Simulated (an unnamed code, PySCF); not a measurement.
Noncovalent pair: CH4 (SMILES C) (first 5 atoms) with C2H4 (SMILES C=C); geometry from B3LYP-D3(BJ)/def2-TZVP, rigid monomers moved along the line of their centres of mass till C1···H10 is 4.18 Å.
(charge 0, multiplicity 1):
```json
[
 {"atom": "C", "x (Å)": "-0.0239", "y (Å)": "0.0088", "z (Å)": "-0.1042"},
 {"atom": "H", "x (Å)": "-0.3670", "y (Å)": "1.0058", "z (Å)": "-0.3776"},
 {"atom": "H", "x (Å)": "0.8961", "y (Å)": "0.0877", "z (Å)": "0.4735"},
 {"atom": "H", "x (Å)": "-0.7879", "y (Å)": "-0.4864", "z (Å)": "0.4934"},
 {"atom": "H", "x (Å)": "0.1627", "y (Å)": "-0.5701", "z (Å)": "-1.0077"},
 {"atom": "C", "x (Å)": "0.2528", "y (Å)": "-0.6369", "z (Å)": "4.9350"},
 {"atom": "C", "x (Å)": "-0.1841", "y (Å)": "0.6115", "z (Å)": "4.8646"},
 {"atom": "H", "x (Å)": "0.4296", "y (Å)": "-1.1262", "z (Å)": "5.8852"},
 {"atom": "H", "x (Å)": "0.4518", "y (Å)": "-1.2205", "z (Å)": "4.0445"},
 {"atom": "H", "x (Å)": "-0.3603", "y (Å)": "1.0993", "z (Å)": "3.9139"},
 {"atom": "H", "x (Å)": "-0.3833", "y (Å)": "1.1961", "z (Å)": "5.7547"}
]
```

Counterpoise-corrected where a basis set is named; no monomer relaxation. Rows marked so take none.

Frozen-core correlation. CBS: X⁻³ extrapolation of the correlation energy, Hartree–Fock from the larger set. Rows in 6-31G* carry no dispersion term and start afresh at each structure (6-31G* with six Cartesian d functions).

The values were computed with the unnamed code; PySCF for 6-31G* rows, the dispersion terms. Values without a source in brackets are computed.

```
level                              interaction energy (kcal/mol)
---------------------------------  -----------------------------
HF/6-31G* (no counterpoise)                                -0.06
HF/aug-cc-pVDZ                                             -0.02
HF/aug-cc-pVTZ                                             -0.02
PBE-D4/def2-TZVPPD                                    (withheld)
B3LYP/def2-TZVPPD                                     (withheld)
MP2/aug-cc-pVDZ                                            -0.24
MP2/CBS(aug-cc-pVDZ, aug-cc-pVTZ)                          -0.26
CCSD/aug-cc-pVDZ                                           -0.21
CCSD(T)/aug-cc-pVDZ                                        -0.24
```

Question: Fill in the missing entries.

Answer: 
- PBE-D4/def2-TZVPPD, interaction energy (kcal/mol): -0.36
- B3LYP/def2-TZVPPD, interaction energy (kcal/mol): 0.06
